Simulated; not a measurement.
**C3H2O: harmonic frequencies at the relaxed geometry from a Python script**

The task is harmonic frequencies at the relaxed geometry, for C3H2O.

Computed with an electronic-structure code, driven from Python. Level of theory: B3LYP/def2-SVP.

## Step 1: The system

Bond lengths: C1–C2 1.241 Å, C2–C3 1.186 Å, C3–O4 1.213 Å, C1–H5 1.133 Å, C1–H6 1.121 Å. Angles: C1–C2–C3 179.6°, C2–C1–H5 122.2°, C2–C1–H6 124.4°, H5–C1–H6 113.3°, C2–C3–O4 173.9°.

Input file c3h2o.xyz:

```xyz
6

C    -0.35630    0.92810   -0.09760
C     0.07770   -0.22860    0.01940
C     0.49800   -1.33220    0.12630
O     1.04450   -2.40730    0.25380
H    -0.54780    1.40130   -1.10960
H    -0.67390    1.57460    0.76140
```

## Step 2: The script

Input file freq_c3h2o.py:

```python
"""Harmonic frequencies of C3H2O at its relaxed geometry."""

from dataclasses import dataclass
import logging
import sys

import dft as az
from ase import Atoms
from ase.thermochemistry import IdealGasThermo
import numpy as np

logging.basicConfig(stream=sys.stdout, format="%(levelname)s:%(name)s:%(message)s")
log = logging.getLogger("c3h2o")
log.setLevel(logging.INFO)


@dataclass(frozen=True)
class Options:
    basis_set: str = "def2-SVP"
    xc: str = "b3lyp"


settings = Options()

molecule = az.Crystal.molecule_from_extxyz("c3h2o.xyz")

calc = molecule.calculation()
calc = calc.basis(gaussian=settings.basis_set)
calc = calc.functional(settings.xc)
symbols = [site.symbol for site in molecule.cartesian_sites]
start = np.array([site.position_ang for site in molecule.cartesian_sites], dtype=float)
report = calc.relax(force_tolerance=0.003).run(threads=1).report
end = np.array(report["positions_ang"])

log.info("bond        before    after (A)")
for i, j in [(0, 1), (0, 4), (0, 5), (1, 2), (2, 3)]:
    d0, d1 = (np.linalg.norm(xyz[i] - xyz[j]) for xyz in (start, end))
    print(f"{symbols[i]}{i}-{symbols[j]}{j}".ljust(10), f"{d0:8.4f} {d1:8.4f}")
for i, j, k in [(1, 0, 4), (1, 0, 5), (4, 0, 5), (0, 1, 2), (1, 2, 3)]:
    u, v = end[i] - end[j], end[k] - end[j]
    log.info(f"angle {symbols[i]}{i}-{symbols[j]}{j}-{symbols[k]}{k}: {np.degrees(np.arccos(np.clip(u @ v / np.linalg.norm(u) / np.linalg.norm(v), -1, 1))):.2f} deg")

# same settings at the minimum
minimum = az.Crystal.molecule()
for symbol, xyz in zip(symbols, end):
    minimum = minimum.atom(symbol, xyz.tolist())
vibrating = (
    minimum.calculation()
    .basis(gaussian=settings.basis_set)
    .functional(settings.xc)
    .phonons(temperatures=(298.15, 498.15, 100))
)
vib = vibrating.run(threads=1).report["vibrations"]
sums = vib["harmonic_sums"]
modes = [m["omega_inv_cm"] for m in sums["modes_at_gamma"] if m["rigid_motion"] == "no"]
for number, w in enumerate(modes, start=1):
    log.info(f"mode {number:2d} {w:9.1f} 1/cm {w / 8065.544 * 1000:8.2f} meV")
print("imaginary modes:", sum(w < 0 for w in modes), " zero-point energy:", round(sums["zero_point_energy_ev"], 4), "eV")
# rigid rotor and ideal gas, symmetry number taken as one
gas = IdealGasThermo(vib_energies=[w / 8065.544 for w in modes if w > 0], geometry="linear" if len(modes) == 3 * len(symbols) - 5 else "nonlinear",
                     atoms=Atoms(symbols, positions=end), symmetrynumber=1, spin=0.0)
log.info(f"H(298 K) - E = {gas.get_enthalpy(298.15, verbose=False):.4f} eV")
log.info(f"S(298 K, 1 bar) = {96485.33 * gas.get_entropy(298.15, 1e5, verbose=False):.1f} J/(mol K) with symmetry number 1")
```

## Step 3: The run

Command:

```sh
$ python freq_c3h2o.py
```

Log:

```text
INFO:c3h2o:bond        before    after (A)
C0-C1        1.2410   1.3247
C0-H4        1.1335   1.1009
C0-H5        1.1210   1.0995
C1-C2        1.1858   1.2899
C2-O3        1.2127   1.1745
INFO:c3h2o:angle C1-C0-H4: 122.47 deg
INFO:c3h2o:angle C1-C0-H5: 121.92 deg
INFO:c3h2o:angle H4-C0-H5: 115.61 deg
INFO:c3h2o:angle C0-C1-C2: 162.63 deg
INFO:c3h2o:angle C1-C2-O3: 174.23 deg
INFO:c3h2o:mode  1      91.4 1/cm    11.34 meV
INFO:c3h2o:mode  2     253.6 1/cm    31.45 meV
INFO:c3h2o:mode  3     475.8 1/cm    58.99 meV
INFO:c3h2o:mode  4     685.2 1/cm    84.96 meV
INFO:c3h2o:mode  5     941.6 1/cm   116.74 meV
INFO:c3h2o:mode  6    1011.7 1/cm   125.43 meV
INFO:c3h2o:mode  7    1048.4 1/cm   129.98 meV
INFO:c3h2o:mode  8    1456.9 1/cm   180.63 meV
INFO:c3h2o:mode  9    1804.6 1/cm   223.74 meV
INFO:c3h2o:mode 10    2314.5 1/cm   286.96 meV
INFO:c3h2o:mode 11    3067.0 1/cm   380.26 meV
INFO:c3h2o:mode 12    3147.3 1/cm   390.21 meV
imaginary modes: 0  zero-point energy: 1.0103 eV
INFO:c3h2o:H(298 K) - E = 1.1597 eV
INFO:c3h2o:S(298 K, 1 bar) = 278.2 J/(mol K) with symmetry number 1
```

Wall time 84 s (1 thread of Arm Neoverse V1, shared host); peak memory 0.25 GiB.

Lines on the test bed's own set-up are left out of the output.

## Step 4: The runs side by side

One row for each of the 2 runs:

```
run  kind of run  energy from run 1 (eV)  SCF cycles in all  CPU time (s)
  1   relaxation                  0.0000                162            43
  2      phonons                  0.0000                233            40
```

## Step 5: Path of the relaxation of run 1

Relaxation path:

| step | E - E(step 1) (eV) | largest force component (eV/Å) |
| --- | --- | --- |
| 1 | 0.0000 | 11.0629 |
| 2 | -0.4812 | 2.8167 |
| 3 | -0.6539 | 1.5319 |
| 4 | -0.7776 | 0.6197 |
| 5 | -0.7830 | 0.0607 |
| 6 | -0.7830 | 0.0574 |
| 7 | -0.7830 | 0.0505 |
| 8 | -0.7831 | 0.0442 |
| 9 | -0.7831 | 0.0224 |
| 10 | -0.7832 | 0.0216 |
| 11 | -0.7832 | 0.0244 |
| 12 | -0.7832 | 0.0175 |
| 13 | -0.7834 | 0.0140 |
| 14 | -0.7834 | 0.0427 |
| 15 | -0.7837 | 0.0135 |
| 16 | -0.7838 | 0.0469 |
| 17 | -0.7846 | 0.0218 |
| 18 | -0.7824 | 0.2383 |
| 19 | -0.7848 | 0.0555 |
| 20 | -0.7844 | 0.0947 |
| 21 | -0.7851 | 0.0090 |
| 22 | -0.7847 | 0.0597 |
| 23 | -0.7849 | 0.0700 |
| 24 | -0.7851 | 0.0022 |
| 25 | -0.7851 | 0.0046 |
| 26 | -0.7851 | 0.0044 |
| 27 | -0.7851 | 0.0017 |

Step 1 is the start. Steps 9, 18, 20, 22, 23, 26 were tried and not accepted.

Before: Bond lengths: C1–C2 1.241 Å, C2–C3 1.186 Å, C3–O4 1.213 Å, C1–H5 1.133 Å, C1–H6 1.121 Å. Angles: C1–C2–C3 179.6°, C2–C1–H5 122.2°, C2–C1–H6 124.4°, H5–C1–H6 113.3°, C2–C3–O4 173.9°.

After: Bond lengths: C1–C2 1.325 Å, C2–C3 1.290 Å, C3–O4 1.175 Å, C1–H5 1.101 Å, C1–H6 1.099 Å. Angles: C1–C2–C3 162.6°, C2–C1–H5 122.5°, C2–C1–H6 121.9°, H5–C1–H6 115.6°, C2–C3–O4 174.2°.

## Step 6: Harmonic frequencies

Frequencies (cm⁻¹; negative: imaginary): 91, 254, 476, 685, 942, 1012, 1048, 1457, 1805, 2315, 3067, 3147.

## Step 7: What came out

| quantity | value |
| --- | --- |
| runs compared | 2 |
| moves of the relaxation of run 1 | 20 |
| energy gained in run 1 | 0.785 eV |
| last largest force component of run 1 | 0.0017 eV/Å |
| highest frequency | 3147 cm⁻¹ |
| imaginary modes | 0 |
| zero-point energy | 1.010 eV |

What this shows: Run 1: After 20 moves the largest shift is 0.194 Å, of atom 2 (C). All frequencies are real, so the geometry is a minimum. The values are harmonic; measured fundamentals also hold anharmonic shifts, mostly downward for stretches. Reading the output:
- The frequencies are harmonic and unscaled, in a modest basis. The result belongs to the one conformer reached from this start, and soft torsions count as harmonic oscillators.
- b3lyp holds the VWN-RPA fit, as in Gaussian; the form of ORCA and Turbomole is b3lyp5.
- The entropy takes a symmetry number of 1; a symmetric molecule's is lower by R ln(sigma).
